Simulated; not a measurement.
Ideal-gas functions of H4O2Si (`O[SiH2]O`) at 800 K and 1 bar, from a frequency run at PBE0-D4/def2-TZVP.

Molar mass 64.12 g/mol, point group C2 (symmetry number 2), electronic degeneracy 1, moments of inertia 21.521, 69.491, 82.645 u Å². Harmonic wavenumbers (cm⁻¹, unscaled): 247, 284, 367, 618, 750, 823, 873, 888, 925, 968, 969, 2245, 2248, 3920, 3922.

Use S(trans) = R[1.5 ln M + 2.5 ln T − 1.1517]; rotational temperatures θ = 24.2544 K / I; S(rot) = R[ln(√π/σ · √(T³/θAθBθC)) + 1.5]; for each mode x = 1.438777 ν̃/T, S = R[x/(eˣ − 1) − ln(1 − e⁻ˣ)] and H = RT x/(eˣ − 1); 1 cm⁻¹ = 0.0119627 kJ/mol; R = 8.31446 J/(mol·K).

**Question.** By hand: the entropy, in J/(mol·K).

**Answer.** Translation 181.3. Rotation: θ = 1.127, 0.349, 0.2935 K, giving 103.8. Vibration, mode by mode: 15.13, 13.99, 11.92, 7.85, 6.43, 5.77, 5.37, 5.25, 4.98, 4.68, 4.67, 0.75, 0.75, 0.06, 0.06, in all 87.7. Electronic 0.0. Sum 372.8 J/(mol·K).

**Question.** By hand: H − E and G − E in kJ/mol, counted from the electronic energy.

**Answer.** Zero-point energy ½ × 20047 × 0.0119627 = 119.9; thermal vibration 38.7; translation, rotation and pV give 4 RT = 26.6. H − E = 185.2 kJ/mol, and G − E = 185.2 − 800 × 372.8/1000 = -113.0 kJ/mol.

Vibration gives 24 % of the entropy. The sum counts one conformer and one mirror image; others add a mixing term.

Wall-clock times of runs on this molecule (7 atoms): PBE0-D4/def2-TZVP relaxation, 6 s; PBE0-D4/def2-TZVP vibrational analysis, 27 s. They ran on 4 threads of Arm Neoverse V1. The hosts were shared, so the times are rough. The program was a development build.
